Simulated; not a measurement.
Input file:

```yaml
crystal:
  periodic: [false, false, false]
  atoms:
    - {symbol: Si, position_ang: [0.000000, 0.000000, -0.213910]}
    - {symbol: C, position_ang: [0.000000, 0.000000, -1.940180]}
    - {symbol: H, position_ang: [0.000000, 0.000000, 2.154090]}
basis:
  gaussian: {orbitals: 6-31G}
magnetization: {spin_polarized: true, initial_magnetization: 1}
hamiltonian: {xc: {name: B2PLYP}}
correlation: {electrons: outside_noble_gas}
```

```sh
$ dft run in.yaml --threads 1 --pin off --events-out ev --progress --plain --max-ram 2393MiB
```

Output:

```
299 factors; integrals over basis functions are off by at most 1.2e-4 eV
mean field evaluation 1: about -8910.5912 eV, gradient 2.1e1 eV
mean field evaluation 2: about -8910.5925 eV, gradient 2.1e1 eV
mean field evaluation 4: about -8913.4123 eV, gradient 4.7e0 eV
mean field evaluation 8: about -8913.6218 eV, gradient 5.0e-1 eV
mean field evaluation 16: about -8914.5885 eV, gradient 3.7e-3 eV
mean field evaluation 32: about -8913.6122 eV, gradient 6.9e-3 eV
mean field evaluation 64: about -8912.7028 eV, gradient 4.2e-6 eV
mean field evaluation 96: about -8914.1279 eV, gradient 6.0e-1 eV
mean field evaluation 128: about -8913.6086 eV, gradient 5.0e-2 eV
mean field -8914.58848535 eV, -327.6050843117 hartree, gradient 1.2e-6 eV, S^2 1.820180; 13 other end points of the search recorded, 0 dependent functions left out
6 core orbitals not correlated: weight in the atoms' cores, before any rotation towards them, 1.000 or more for the frozen orbitals, at most 0.000 for the correlated occupied ones
reference -8914.58860537 eV, -327.6050887222 hartree; 5, 4 occupied and 13, 14 virtual orbitals, 299 factors
second order -3.96817864 eV of doubles, -0.00000000 eV of singles
Total energy: -8915.66001360 eV, -327.6444622485 hartree
```

Ran on 1 thread of Arm Neoverse V1, shared host: 4.6 s wall, 0.18 GiB peak host memory.
